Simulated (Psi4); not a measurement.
# BSiH5 (boranylsilane) at BHLYP/def2-TZVP

Aim: the vertical singlet–triplet gap of BSiH5 (boranylsilane) at BHLYP/def2-TZVP, from 2 runs. 

The calculation is run with Psi4 1.11.

1 further run of the same task is left out (set aside as unsound or not needed).

### Step 1. The molecule

BSiH5 has 7 atoms, charge 0, and is taken as a singlet. As SMILES, `B[SiH3]`. The coordinates come from a PBE0-D4/def2-TZVP relaxation.

Bond lengths: B1–Si2 2.010 Å, B1–H3 1.196 Å, B1–H4 1.195 Å, Si2–H5 1.492 Å, Si2–H6 1.492 Å, Si2–H7 1.487 Å. Angles: B1–Si2–H5 108.8°, B1–Si2–H6 108.8°, B1–Si2–H7 115.1°, Si2–B1–H3 118.9°, Si2–B1–H4 123.6°, H5–Si2–H6 107.3°, H5–Si2–H7 108.3°, H6–Si2–H7 108.3°, H3–B1–H4 117.5°.

### Step 2. Energy and gradient at BHLYP/def2-TZVP

bh5si.xyz

```xyz
7
BH5Si
B     -0.043200    -1.189000     0.204300
Si     0.089100     0.785300    -0.148500
H     -1.126000    -1.690600     0.290100
H      0.906400    -1.902500     0.335400
H     -0.616000     1.093400    -1.427200
H     -0.623600     1.516700     0.939600
H      1.474500     1.318800    -0.239500
```

job.py

```python
import psi4

psi4.set_memory('2200 MB')
psi4.set_num_threads(1)
psi4.set_output_file('psi4.out', False)

with open('bh5si.xyz') as f:
    atoms = ''.join(f.readlines()[2:])
m = psi4.geometry('0 1\n' + atoms + 'symmetry c1\nno_reorient\nno_com')

psi4.set_options({
    'puream': True,
    'e_convergence': 1e-09,
    'd_convergence': 1e-08,
    'scf_type': 'pk',
    'dft_radial_points': 99,
    'dft_spherical_points': 590,
})

E, wfn = psi4.gradient("bhhlyp/def2-TZVP", molecule=m, return_wfn=True)
psi4.oeprop(wfn, "WIBERG_LOWDIN_INDICES", "LOWDIN_CHARGES", "QUADRUPOLE", title="BHHLYP")
print('gradient / Eh bohr^-1')
print(E.np.round(6))
print(f'energy = {wfn.energy():.10f} Eh')
```

Run with:

```console
$ python job.py
```

psi4.out:

```text
[...]
  Running in c1 symmetry.
[...]
  Nuclear repulsion =   47.564448936710974
[...]
  Multiplicity = 1
[...]
  Nalpha       = 12
  Nbeta        = 12
[...]
    Number of basis functions: 98
[...]
   @RKS iter   1:  -317.24405426147905   -6.64820e-01   3.24076e-03 DIIS/ADIIS
[...]
   @RKS iter   9:  -317.29738116054415   -1.78488e-11   5.51049e-09 DIIS
[...]
    Orbital Energies [Eh]
    ---------------------
    Doubly Occupied:
       1A    -67.119900     2A     -7.100507     3A     -5.589281
       4A     -3.852977     5A     -3.852777     6A     -3.852085
       7A     -0.638279     8A     -0.554911     9A     -0.433436
      10A     -0.405089    11A     -0.391390    12A     -0.353369
[...]
  @RKS Final Energy:  -317.29738116054415
   => Energetics <=
    Nuclear Repulsion Energy =             47.5644489367109742
    One-Electron Energy =                -531.5470001142723504
    Two-Electron Energy =                 180.4903990252803396
    DFT Exchange-Correlation Energy =     -13.8052290082630904
    Empirical Dispersion Energy =           0.0000000000000000
    VV10 Nonlocal Energy =                  0.0000000000000000
    Total Energy =                       -317.2973811605441483
[...]
  -Total Gradient:
     Atom            X                  Y                   Z
    ------   -----------------  -----------------  -----------------
       1        0.000100048503     0.004890484877    -0.000868298893
       2        0.001261418888    -0.005292356345     0.000981420349
       3       -0.004642997940    -0.001927958563     0.000325655639
       4        0.004122326061    -0.002795746973     0.000513092804
       5       -0.002584766483     0.000942227322    -0.003981838203
       6       -0.002592880675     0.002241714480     0.003365386532
       7        0.004336819184     0.001941771282    -0.000335442738
[...]
 Multipole Moments:
 ------------------------------------------------------------------------------------
     Multipole            Electronic (a.u.)      Nuclear  (a.u.)        Total (a.u.)
 ------------------------------------------------------------------------------------
 L = 1.  Multiply by 2.5417464519 to convert [e a0] to [Debye]
 Dipole X            :         -1.9593880            1.9779763            0.0185884
 Dipole Y            :        -10.3410343           10.1761752           -0.1648591
 Dipole Z            :          2.2200075           -2.1903816            0.0296259
 Magnitude           :                                                    0.1685282
 L = 2.  Multiply by 1.3450342976 to convert [e a0^2] to [Debye ang]
 Quadrupole XX       :        -36.3290949           18.3995355          -17.9295594
 Quadrupole XY       :         -6.3070416            6.2165771           -0.0904645
[...]
```

On the terminal:

```text
gradient / Eh bohr^-1
[[ 0.0001    0.00489  -0.000868]
 [ 0.001261 -0.005292  0.000981]
 [-0.004643 -0.001928  0.000326]
 [ 0.004122 -0.002796  0.000513]
 [-0.002585  0.000942 -0.003982]
 [-0.002593  0.002242  0.003365]
 [ 0.004337  0.001942 -0.000335]]
energy = -317.2973811605 Eh
```

Run time: 20 s. Hardware: 1 thread of AMD EPYC 7R43 (Zen 3), shared host; peak memory 0.9 GiB.

### Step 3. The triplet at the same level

job.dat

```
memory 2200 MB

molecule m {
  0 3
  B     -0.043200    -1.189000     0.204300
  Si     0.089100     0.785300    -0.148500
  H     -1.126000    -1.690600     0.290100
  H      0.906400    -1.902500     0.335400
  H     -0.616000     1.093400    -1.427200
  H     -0.623600     1.516700     0.939600
  H      1.474500     1.318800    -0.239500
  symmetry c1
  no_reorient
  no_com
}

set {
  basis def2-TZVP
  reference uks
  puream true
  e_convergence 1e-09
  d_convergence 1e-08
  scf_type pk
  dft_radial_points 99
  dft_spherical_points 590
  maxiter 100
}

gradient('bhhlyp')
```

Run with:

```console
$ psi4 job.dat job.out -n 1
```

job.out:

```text
[...]
  Running in c1 symmetry.
[...]
  Nuclear repulsion =   47.564448936710974
[...]
  Multiplicity = 3
[...]
  Nalpha       = 13
  Nbeta        = 11
[...]
    Number of basis functions: 98
[...]
   @UKS iter   1:  -317.09055878206857   -5.11324e-01   3.48486e-03 ADIIS/DIIS
[...]
   @UKS iter  14:  -317.16528464379246   -6.99174e-12   5.28488e-09 DIIS
[...]
   @S^2 Observed:                2.006000243E+00
[...]
    Orbital Energies [Eh]
    ---------------------
    Alpha Occupied:
       1A    -67.189464     2A     -7.078388     3A     -5.653778
       4A     -3.922842     5A     -3.915455     6A     -3.915070
       7A     -0.689621     8A     -0.575323     9A     -0.450978
      10A     -0.443065    11A     -0.408089    12A     -0.405975
      13A     -0.221268
    Alpha Virtual:
      14A      0.052347    15A      0.060706    16A      0.061004
      17A      0.073927    18A      0.116235    19A      0.133384
      20A      0.154918    21A      0.161327    22A      0.177697
      23A      0.198948    24A      0.211403    25A      0.211955
[...]
  @UKS Final Energy:  -317.16528464379246
   => Energetics <=
    Nuclear Repulsion Energy =             47.5644489367109742
    One-Electron Energy =                -530.6725971658921708
    Two-Electron Energy =                 179.7204078998043713
    DFT Exchange-Correlation Energy =     -13.7775443144156036
    Empirical Dispersion Energy =           0.0000000000000000
    VV10 Nonlocal Energy =                  0.0000000000000000
    Total Energy =                       -317.1652846437924040
[...]
 Multipole Moments:
 ------------------------------------------------------------------------------------
     Multipole            Electronic (a.u.)      Nuclear  (a.u.)        Total (a.u.)
 ------------------------------------------------------------------------------------
 L = 1.  Multiply by 2.5417464519 to convert [e a0] to [Debye]
 Dipole X            :         -1.9119540            1.9779763            0.0660224
 Dipole Y            :         -9.4859581           10.1761752            0.6902170
 Dipole Z            :          2.0671683           -2.1903816           -0.1232132
 Magnitude           :                                                    0.7042301
[...]
  -Total Gradient:
     Atom            X                  Y                   Z
    ------   -----------------  -----------------  -----------------
       1        0.001833922918     0.057148202919    -0.010216015554
       2        0.003492998819    -0.033604438000     0.006053833389
       3        0.007460074555    -0.023891029307     0.004301752782
       4       -0.012306291841    -0.021717796478     0.003841709148
       5       -0.001708172765     0.005086312080    -0.004016152269
       6       -0.001712671564     0.006138959523     0.001967162512
       7        0.002940171667     0.010839852887    -0.001932301528
[...]
```

Run time: 36 s. Hardware: 1 thread of AMD EPYC 7R43 (Zen 3), shared host; peak memory 0.9 GiB.

### Step 4. Outcome

At BHLYP/def2-TZVP:

| quantity | value |
| --- | --- |
| singlet: total energy | -317.29738 Eh |
| singlet: dipole moment | 0.43 D |
| singlet: HOMO energy | -9.62 eV |
| singlet: LUMO energy | -1.40 eV |
| singlet: HOMO–LUMO gap | 8.22 eV |
| singlet: largest force on an atom | 0.284 eV/Å |
| triplet: total energy | -317.16528 Eh |
| triplet: dipole moment | 1.79 D |
| triplet: HOMO energy (highest over α and β) | -6.02 eV |
| triplet: LUMO energy (lowest over α and β) | -4.94 eV |
| triplet: ⟨S²⟩ | 2.006 |
| triplet: largest force on an atom | 2.987 eV/Å |
| vertical energy of the triplet above the singlet | 3.595 eV |

What this shows: At this shape the triplet lies 3.59 eV (347 kJ/mol) above the singlet. The largest force (singlet) is 0.28 eV/Å: the shape isn't a stationary point for this species at this level.
